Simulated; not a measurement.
in.yaml

```yaml
crystal:
  periodic: [false, false, false]
  atoms:
    - {symbol: Ge, position_ang: [0.000000, 0.000000, 1.664900]}
    - {symbol: C, position_ang: [0.000000, 0.000000, -0.258100]}
    - {symbol: O, position_ang: [0.000000, 0.000000, -1.406800]}
basis:
  gaussian: {orbitals: 6-31G, point_charges: [{charge: -1.00, position_ang: [2.810, -0.257, 0.066]}]}
magnetization: {spin_polarized: true, initial_magnetization: 0}
correlation: {method: ccsd, electrons: outside_noble_gas, diis_vectors: 2}
output: {forces: true}
```

```sh
$ dft run in.yaml --threads 1 --pin off --events-out ev --progress --plain --max-ram 2393MiB
```

Log:

```
453 factors; integrals over basis functions are off by at most 4.4e-4 eV
mean field evaluation 1: about -59527.3746 eV, gradient 2.0e1 eV
mean field evaluation 2: about -59527.3875 eV, gradient 2.0e1 eV
mean field evaluation 4: about -59529.1806 eV, gradient 1.4e0 eV
mean field evaluation 8: about -59529.2067 eV, gradient 8.4e-4 eV
mean field evaluation 16: about -59529.5833 eV, gradient 7.1e-1 eV
mean field evaluation 32: about -59529.2067 eV, gradient 6.6e-3 eV
mean field evaluation 64: about -59529.3283 eV, gradient 1.6e0 eV
mean field evaluation 96: about -59529.2067 eV, gradient 8.7e-3 eV
mean field evaluation 128: about -59529.6062 eV, gradient 6.2e-3 eV
mean field evaluation 160: about -59529.1161 eV, gradient 1.1e0 eV
mean field evaluation 192: about -59528.3834 eV, gradient 4.3e-1 eV
mean field evaluation 224: about -59529.5511 eV, gradient 5.6e-4 eV
mean field -59529.60617309 eV, -2187.6726762447 hartree, gradient 8.9e-6 eV, S^2 0.933688; 16 other end points of the search recorded, 0 dependent functions left out
determinant -59529.60617309 eV, -2187.6726762447 hartree, with singles and doubles -59536.55621321 eV, -2187.9280855084 hartree
determinant -59529.55109754 eV, -2187.6706522558 hartree, with singles and doubles -59536.49438319 eV, -2187.9258132971 hartree
determinant -59529.60617309 eV, -2187.6726762447 hartree, with singles and doubles -59536.57824872 eV, -2187.9288952985 hartree
determinant -59529.55109754 eV, -2187.6706522558 hartree, with singles and doubles -59536.52703400 eV, -2187.9270131919 hartree
determinant -59529.20670493 eV, -2187.6579960607 hartree, with singles and doubles -59536.39033214 eV, -2187.9219894915 hartree
determinant -59528.38427839 eV, -2187.6277724426 hartree, with singles and doubles -59535.61934966 eV, -2187.8936564079 hartree
16 core orbitals not correlated: weight in the atoms' cores, before any rotation towards them, 0.997 or more for the frozen orbitals, at most 0.001 for the correlated occupied ones
reference -59529.60617309 eV, -2187.6726762447 hartree; 7, 7 occupied and 24, 24 virtual orbitals, 453 factors
second order -6.81734539 eV of doubles, -0.00000000 eV of singles
cycle   1  -6.97207614 eV  change   -5.1e-7 eV  update   2.8e-6
cycle   2  -6.97207435 eV  change    1.8e-6 eV  update   2.2e-6
cycle   3  -6.97207398 eV  change    3.7e-7 eV  update   1.4e-6
cycle   4  -6.97207303 eV  change    9.5e-7 eV  update   7.5e-7
cycle   5  -6.97207268 eV  change    3.4e-7 eV  update   5.4e-7
cycle   6  -6.97207197 eV  change    7.2e-7 eV  update   3.4e-7
cycle   7  -6.97207198 eV  change   -1.8e-8 eV  update   2.0e-7
cycle   8  -6.97207178 eV  change    2.0e-7 eV  update   1.5e-7
cycle   9  -6.97207177 eV  change    6.9e-9 eV  update   1.0e-7
cycle  10  -6.97207182 eV  change   -4.3e-8 eV  update   8.3e-8
cycle  11  -6.97207180 eV  change    1.5e-8 eV  update   7.3e-8
cycle  12  -6.97207185 eV  change   -4.3e-8 eV  update   6.4e-8
cycle  13  -6.97207187 eV  change   -2.2e-8 eV  update   6.0e-8
cycle   1  -6.97207178 eV  update   1.2e-7
cycle   2  -6.97207176 eV  change    1.3e-8 eV  update   6.5e-8
cycle   3  -6.97207175 eV  change    1.2e-8 eV  update   5.0e-8
WARN: the results are in doubt because among natural orbitals full CI differs from the method by +0.140 eV
the calculation of the forces begins
Total energy: -59536.57824484 eV, -2187.9288951557 hartree
Atom 0 at     0.000000     0.000000     1.664900 Å, force     0.253636    -0.023197     0.919609 eV/Å
Atom 1 at     0.000000     0.000000    -0.258100 Å, force     0.462031    -0.042257     2.586965 eV/Å
Atom 2 at     0.000000     0.000000    -1.406800 Å, force    -0.037177     0.003400    -3.617090 eV/Å
Dipole moment:     0.333033    -0.030459    -0.188771 e Å
In doubt: among natural orbitals full CI differs from the method by +0.140 eV
```

Forces (eV/Å):
```
Ge   0.254 -0.023  0.920
C    0.462 -0.042  2.587
O   -0.037  0.003 -3.617
```

The T1 diagnostic is 0.024.

Ran on 1 thread of Arm Neoverse V2, shared host: 9 s wall, 0.18 GiB peak host memory.
